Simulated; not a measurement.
Reaction: C2H6N (SMILES N[CH]C, doublet) → C2H6N (SMILES C[N]C, doublet)
Each species at its own B3LYP-D3(BJ)/def2-TZVP minimum, one conformer.

Wanted: isomerisation energy (enthalpy at 298 K, B3LYP-D3(BJ) rigid-rotor harmonic-oscillator terms), in kcal/mol. Radicals and triplets start from unrestricted determinants; spin-orbit coupling is neglected. Cores are frozen in correlated methods. Rows without X2C or -DK are non-relativistic. CBS(X,Y): correlation extrapolated as X^-3, Hartree-Fock from the larger set. A bracket is a step between two methods taken in the basis named. '+ core + X2C': CCSD(T) terms for core correlation (cc-pwCVTZ) and scalar relativity (cc-pVTZ-DK).

```tsv
level	program	isomerisation energy (kcal/mol)
CCSD(T)/aug-cc-pVTZ	unnamed code	9.4
```

Predict the result of CCSD(T)/CBS(cc-pVTZ,cc-pVQZ) + [CCSDT(Q) - CCSD(T)]/cc-pVDZ + core + X2C.

10.1 kcal/mol; the difference of CCSD(T)/aug-cc-pVTZ is -0.7 kcal/mol.
